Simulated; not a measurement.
# CH4BN: composite energy at a relaxed geometry from a Python script

The task is a composite energy at a relaxed geometry, for CH4BN. SMILES: BC=N.

Computed with an electronic-structure code, driven from Python. The levels of theory stand in the script.

### 1 The structure

Bond lengths: B1–C2 1.506 Å, C2–N3 1.265 Å, B1–H4 1.142 Å, B1–H5 1.236 Å, C2–H6 1.101 Å, N3–H7 1.088 Å. Angles: B1–C2–N3 117.4°, B1–C2–H6 120.6°, N3–C2–H6 122.0°, C2–B1–H4 122.9°, C2–B1–H5 120.2°, H4–B1–H5 116.8°, C2–N3–H7 119.1°.

No structure file is read: the coordinates are typed or built in the script.

### 2 The code

Input file composite_ch4bn.py:

```python
# -*- coding: utf-8 -*-
"""Relax CH4BN cheaply, then refine its energy."""

import itertools
import warnings

import dft as az
from ase.data import atomic_numbers, covalent_radii
import numpy as np

warnings.simplefilter("ignore", az.DeckWarning)

geometry_ang = [
    ("B", [-0.86, 0.3047, -0.6015]),
    ("C", [0.3214, 0.0944, 0.3091]),
    ("N", [0.8489, -1.0556, 0.3222]),
    ("H", [-1.2612, -0.5084, -1.295]),
    ("H", [-1.4175, 1.4071, -0.6533]),
    ("H", [0.7069, 0.9201, 0.9265]),
    ("H", [1.7228, -1.2302, 0.9462]),
]
mol = az.Crystal.molecule()
for symbol, xyz in geometry_ang:
    mol = mol.atom(symbol, xyz)

setup = (
    mol.calculation()
    .basis(gaussian="def2-SVP")
    .functional("b3lyp", dispersion="d3bj")
)
symbols = [site.symbol for site in mol.cartesian_sites]
start = np.array([site.position_ang for site in mol.cartesian_sites], dtype=float)
rep = setup.relax(force_tolerance=0.01).run().report
end = np.array(rep["positions_ang"])
# pairs closer than 1.2 times the sum of covalent radii, before or after
radius = [covalent_radii[atomic_numbers[s]] for s in symbols]
span = lambda where, i, j: np.linalg.norm(where[i] - where[j])
bonded = [(i, j) for i, j in itertools.combinations(range(len(symbols)), 2) if min(span(start, i, j), span(end, i, j)) < 1.2 * (radius[i] + radius[j])]
print("pair        before    after (A)")
for i, j in bonded:
    print(f"{symbols[i]}{i}-{symbols[j]}{j}".ljust(10), f"{span(start, i, j):8.4f} {span(end, i, j):8.4f}")

minimum = az.Crystal.molecule()
for symbol, place in zip(symbols, end):
    minimum = minimum.atom(symbol, place.tolist())
at_minimum = minimum.calculation()
# MP2 extrapolated to the basis limit, plus the small-basis difference CCSD(T) - MP2
level = lambda method, basis: at_minimum.basis(gaussian=basis).correlation(method).run().report
small, large, cluster = level("mp2", "cc-pVDZ"), level("mp2", "cc-pVTZ"), level("ccsd_t", "cc-pVDZ")
corr = lambda each: (each["free_energy_ev"] - each["reference_energy_ev"]) / 27.211386246
mp2_limit = (27 * corr(large) - 8 * corr(small)) / 19
pieces = {"HF / cc-pVTZ": large["reference_energy_ev"] / 27.211386246, "MP2 correlation, DZ-TZ limit": mp2_limit, "CCSD(T) - MP2 / cc-pVDZ": corr(cluster) - corr(small)}
for name, value in pieces.items():
    print(f"{name:32s} {value:14.6f} Ha")
print(f"{'sum':32s} {sum(pieces.values()):14.6f} Ha")
print("T1 diagnostic", round(cluster["correlation"]["coupled_cluster"]["t1_diagnostic"], 4))
```

### 3 What the engine is handed

The package turns the script's settings into the engine's input (first run):

```yaml
crystal:
  periodic: [false, false, false]
  atoms:
    - { symbol: B, position_ang: [-0.86, 0.3047, -0.6015] }
    - { symbol: C, position_ang: [0.3214, 0.0944, 0.3091] }
    - { symbol: "N", position_ang: [0.8489, -1.0556, 0.3222] }
    - { symbol: H, position_ang: [-1.2612, -0.5084, -1.295] }
    - { symbol: H, position_ang: [-1.4175, 1.4071, -0.6533] }
    - { symbol: H, position_ang: [0.7069, 0.9201, 0.9265] }
    - { symbol: H, position_ang: [1.7228, -1.2302, 0.9462] }
basis:
  gaussian:
    orbitals: def2-SVP
hamiltonian:
  xc: b3lyp
  dispersion: d3bj
relax:
  f_tol: 0.01
```

### 4 The run

Command:

```
> python composite_ch4bn.py
```

Standard output:

```text
pair        before    after (A)
B0-C1        1.5064   1.5704
B0-H3        1.1415   1.2030
B0-H4        1.2364   1.2070
C1-N2        1.2653   1.2857
C1-H5        1.1007   1.1099
N2-H6        1.0879   1.0317
HF / cc-pVTZ                        -119.319692 Ha
MP2 correlation, DZ-TZ limit          -0.498609 Ha
CCSD(T) - MP2 / cc-pVDZ               -0.049896 Ha
sum                                 -119.868197 Ha
T1 diagnostic 0.011
```

Wall time 13 s (1 thread of Arm Neoverse V2, shared host); peak memory 0.28 GiB.

A comment line of the script is reworded here; the code is as run.

### 5 Path of the relaxation of run 0

The steps of the relaxation:

| step | E - E(step 1) (eV) | largest force component (eV/Å) |
| --- | --- | --- |
| 1 | 0.0000 | 2.2726 |
| 2 | -0.2093 | 0.7757 |
| 3 | -0.2008 | 0.6174 |
| 4 | -0.2506 | 0.0957 |
| 5 | -0.2508 | 0.1632 |
| 6 | -0.2520 | 0.0206 |
| 7 | -0.2520 | 0.0092 |

Step 1 is the start. Step 3 was tried and not accepted.

Before: Bond lengths: B1–C2 1.506 Å, C2–N3 1.265 Å, B1–H4 1.142 Å, B1–H5 1.236 Å, C2–H6 1.101 Å, N3–H7 1.088 Å. Angles: B1–C2–N3 117.4°, B1–C2–H6 120.6°, N3–C2–H6 122.0°, C2–B1–H4 122.9°, C2–B1–H5 120.2°, H4–B1–H5 116.8°, C2–N3–H7 119.1°.

After: Bond lengths: B1–C2 1.570 Å, C2–N3 1.286 Å, B1–H4 1.203 Å, B1–H5 1.207 Å, C2–H6 1.110 Å, N3–H7 1.032 Å. Angles: B1–C2–N3 118.8°, B1–C2–H6 120.1°, N3–C2–H6 121.1°, C2–B1–H4 118.8°, C2–B1–H5 120.7°, H4–B1–H5 120.6°, C2–N3–H7 110.7°.

Run 0 is this relaxation; the runs after it count from 1.

### 6 The engine's runs

From the records of these 3 runs:

```csv
run,basis,method,energy (eV),iterations in all,CPU time (s)
1,cc-pVDZ,mp2,-3256.2046,15,0.29
2,cc-pVTZ,mp2,-3259.4344,15,1.3
3,cc-pVDZ,ccsd_t,-3257.5623,21,1
```

### 7 Summary of results

| quantity | value |
| --- | --- |
| T1 diagnostic | 0.011 |
| composite energy | -119.868197 Ha |
| runs compared | 3 |

What this shows: All 3 runs converged (15 to 21 cycles). A T1 diagnostic under about 0.02 supports a single-reference treatment, as here. Run 0: After 5 moves the largest shift is 0.102 Å, of atom 7 (H). Caveats:
- The sum leaves out core correlation, relativity, the Hartree-Fock basis error and zero-point energy; a DZ-TZ extrapolation is rough.
- b3lyp holds the VWN-RPA fit, as in Gaussian; the form of ORCA and Turbomole is b3lyp5.
- Inner cores stay frozen, so this is valence correlation.
- An extrapolation from small basis sets is rough.
